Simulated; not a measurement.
A hypothetical TlSe (I4/mcm, No. 140) with the Tl and Se sites of the real crystal swapped (here Tl on 8h, Se on 4a and 4b), treated with BLYP (plane waves, PAW).

Input:

Input:
```yaml
crystal:
  lattice:
    - [-5.0700237382, 5.0700237382, 2.8864633971]
    - [5.0700237382, -5.0700237382, 2.8864633971]
    - [5.0700237382, 5.0700237382, -2.8864633971]
  atoms:
    - { symbol: Tl, position: [0.6892002511, 0.1892002511, 0.8784005023] }
    - { symbol: Tl, position: [0.1892002511, 0.3107997489, 0.5] }
    - { symbol: Tl, position: [0.8107997489, 0.6892002511, 0.5] }
    - { symbol: Tl, position: [0.3107997489, 0.8107997489, 0.1215994977] }
    - { symbol: Se, position: [0.75, 0.75, 0.0] }
    - { symbol: Se, position: [0.25, 0.25, 0.0] }
    - { symbol: Se, position: [0.75, 0.25, 0.5] }
    - { symbol: Se, position: [0.25, 0.75, 0.5] }
basis:
  ecutwfc: 520
  ecutrho_ratio: 4
  xc_grid: 2
kpoints:
  mp_grid: { grid: [10, 10, 10] }
hamiltonian:
  xc: blyp
  dispersion: none
  pseudopotentials: { kind: paw }
scf:
  occupations: { method: fermi_dirac, width: 0.05 }
  convergence: { dr2_threshold: 0.0000000008 }
output:
  forces: true
  stress: true
  eigenvalues: true
```

Output (set-up and result lines):

```
Crystal: 8 atoms, lattice volume = 296.788 Å³
Basis set: ecut = 520 eV, 7995 PW (Γ), exchange–correlation on 120×120×120 points (8 copies of the dense FFT grid, shifted against one another)
Bands: 70, of which v1, the nominal top of the filled ones, is band 58 counted from 1 (57 counted from 0)
Symmetry: 16 space group operations
Space group: I4/mcm (ITA 140), of the structure as read, at distance tolerance 6.7e-5 Å
k-points: 102 of 1000
Functional: x = b88, c = lyp
SCF iter   1: F=—  HF=-67810.611849 eV  |F-HF|=—  |Δ(HF+E_count)|=         —  Δρ=5.52e-3  dr2=2.93e-1
SCF iter   2: F=—  HF=-67810.569423 eV  |F-HF|=—  |Δ(HF+E_count)|=   4.24e-2  Δρ=4.84e-3  dr2=2.59e-1
  ...
SCF iter   9: F=—  HF=-67810.540367 eV  |F-HF|=—  |Δ(HF+E_count)|=   1.32e-8  Δρ=6.23e-7  dr2=8.04e-10
SCF iter  10: F=-67810.540367 eV  HF=-67810.540367 eV  |F-HF|=0.00e0  |Δ(HF+E_count)|=   1.46e-9  Δρ=1.43e-7  dr2=8.44e-11
SCF 1 converged in 10 iterations: F = -67810.540367 eV  dr2 = 8.44e-11
SCF converged after 10 iterations
Free energy (F): -67810.540367 eV
Internal energy: -67810.493987 eV  (E = F + TS)
E sigma→0 (E₀):  -67810.517177 eV
Fermi energy:    5.351283 eV
--- Stress (GPa, compression-positive) ---
        0.004837      -0.000000      -0.000000
       -0.000000       0.004837       0.000000
       -0.000000       0.000000      -0.002298
  P = ⅓ Tr σ = 0.0025 GPa (0.025 kbar)
```

The PAW data were made under PBE.

Note: this swapped arrangement has no gap in this run. Neither that nor its cell can be compared with measurements on real TlSe, where Se is on 8h and Tl on 4a and 4b.

Computing time: roughly 100 core-seconds.
